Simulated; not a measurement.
The input, for the program:

```yaml
crystal:
  periodic: [false, false, false]
  atoms:
    - {symbol: Si, position_ang: [0.000000, -0.110180, 0.628668]}
    - {symbol: N, position_ang: [0.000000, 0.131995, -1.356616]}
    - {symbol: H, position_ang: [0.000000, 1.235830, 1.334656]}
basis:
  gaussian: {orbitals: 6-31G}
magnetization: {spin_polarized: false, initial_magnetization: 2}
correlation: {method: ccsdt_q, electrons: outside_noble_gas}
```

```sh
$ dft run in.yaml --threads 1 --pin off --events-out ev --progress --plain --max-ram 4096MiB --backend cpu
```

Output:

```
519 factors; integrals over basis functions are off by at most 5.2e-8 eV
mean field evaluation 1: about -9349.6544 eV, gradient 2.4e1 eV
mean field evaluation 2: about -9349.6977 eV, gradient 2.5e1 eV
mean field evaluation 4: about -9351.9979 eV, gradient 1.2e1 eV
mean field evaluation 8: about -9352.8493 eV, gradient 1.2e0 eV
mean field evaluation 16: about -9353.1765 eV, gradient 2.5e-1 eV
mean field evaluation 32: about -9354.3664 eV, gradient 4.0e-2 eV
mean field evaluation 64: about -9350.7545 eV, gradient 1.2e1 eV
mean field evaluation 96: about -9349.5963 eV, gradient 6.3e0 eV
mean field evaluation 128: about -9354.3614 eV, gradient 6.3e-1 eV
mean field evaluation 160: about -9353.1788 eV, gradient 6.1e-2 eV
...
mean field -9354.36646406 eV, -343.7666269368 hartree, gradient 7.8e-6 eV, S^2 2.000000; 17 other end points of the search recorded, 0 dependent functions left out
...
determinant -9354.36646406 eV, -343.7666269368 hartree, with singles and doubles -9357.89888393 eV, -343.8964409728 hartree
determinant -9353.17895971 eV, -343.7229869569 hartree, with singles and doubles -9357.64329023 eV, -343.8870480775 hartree
determinant -9352.33080790 eV, -343.6918179528 hartree, with singles and doubles -9355.92268405 eV, -343.8238169665 hartree
determinant -9351.85083415 eV, -343.6741792427 hartree, with singles and doubles -9356.80878038 eV, -343.8563804063 hartree
determinant -9351.82203705 eV, -343.6731209688 hartree, with singles and doubles -9357.34163875 eV, -343.8759625902 hartree
determinant -9351.45516267 eV, -343.6596385840 hartree, with singles and doubles -9356.24840277 eV, -343.8357869089 hartree
determinant -9351.23642275 eV, -343.6516000404 hartree, with singles and doubles -9355.07439871 eV, -343.7926430554 hartree
determinant -9350.80529972 eV, -343.6357565614 hartree, with singles and doubles -9355.28032742 eV, -343.8002107960 hartree
determinant -9354.36646406 eV, -343.7666269368 hartree, with singles and doubles -9357.90811244 eV, -343.8967801143 hartree
determinant -9353.17895971 eV, -343.7229869569 hartree, with singles and doubles -9357.71289985 eV, -343.8896061840 hartree
6 core orbitals not correlated: weight in the atoms' cores, before any rotation towards them, 1.000 or more for the frozen orbitals, at most 0.000 for the correlated occupied ones
reference -9354.36646406 eV, -343.7666269368 hartree; 6, 4 occupied and 12, 14 virtual orbitals, 519 factors
second order -2.66056798 eV of doubles, -0.05062479 eV of singles
...
cycle  18  -3.65096677 eV  change    4.0e-6 eV  update   2.5e-5
cycle  19  -3.65097951 eV  change   -1.3e-5 eV  update   1.8e-5
cycle  20  -3.65098862 eV  change   -9.1e-6 eV  update   1.2e-5
cycle  21  -3.65099239 eV  change   -3.8e-6 eV  update   8.5e-6
cycle  22  -3.65099293 eV  change   -5.4e-7 eV  update   6.1e-6
cycle  23  -3.65099395 eV  change   -1.0e-6 eV  update   4.0e-6
cycle  24  -3.65099561 eV  change   -1.7e-6 eV  update   2.8e-6
cycle  25  -3.65099674 eV  change   -1.1e-6 eV  update   1.9e-6
cycle  26  -3.65099779 eV  change   -1.0e-6 eV  update   1.3e-6
cycle  27  -3.65099767 eV  change    1.2e-7 eV  update   8.0e-7
perturbative correction -0.01020802 eV, -0.0003751380 hartree
Total energy: -9358.02766975 eV, -343.9011737643 hartree
```

Ran on 1 thread of AMD EPYC 7R13, shared host: 5.5 s wall, 0.13 GiB peak host memory.
